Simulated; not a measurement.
Input (revPBE/def2-TZVPD) for NO⁻ as a restricted closed-shell singlet, with one π* orbital doubly filled and the other empty. This is not the ground state, which is a triplet, as in O₂:

Input:
```yaml
crystal:
  periodic: [false, false, false]
  atoms:
    - {symbol: N, position_ang: [-0.00000000, -0.00000000, -0.67156643]}
    - {symbol: O, position_ang: [0.00000000, 0.00000000, 0.58762062]}
basis:
  gaussian:
    orbitals: def2-TZVPD
hamiltonian:
  xc: {name: revPBE}
total_charge: -1
output: {forces: true}
```

Output:

```
Functional definition: revPBE
integrals: 0.01 GiB planned
363 factors; their error is unknown
mean field: 0.12 GiB planned
mean field evaluation 1: about -3509.7481 eV, gradient 7.7e1 eV
mean field evaluation 2: about -3489.2962 eV, gradient 1.7e2 eV
mean field evaluation 4: about -3529.7561 eV, gradient 4.8e1 eV
mean field evaluation 8: about -3533.8222 eV, gradient 7.8e0 eV
mean field evaluation 16: about -3533.9185 eV, gradient 2.9e-1 eV
mean field evaluation 32: about -3519.9749 eV, gradient 4.3e1 eV
mean field evaluation 64: about -3533.8342 eV, gradient 1.4e0 eV
mean field -3533.91857724 eV, -129.8691123374 hartree, gradient 1.7e-5 eV, S^2 0.000000; 6 other end points of the search recorded, 0 dependent functions left out
the calculation of the forces begins
reference -3533.91861558 eV, -129.8691137464 hartree; 8, 8 occupied and 69, 69 virtual orbitals, 363 factors
Total energy: -3533.91861558 eV, -129.8691137464 hartree
Atom 0 at    -0.000000    -0.000000    -0.671566 Å, force    -0.000000     0.000000    -0.866322 eV/Å
Atom 1 at     0.000000     0.000000     0.587621 Å, force     0.000000    -0.000000     0.866322 eV/Å
Dipole moment:     0.000000    -0.000000     0.277612 e Å
```
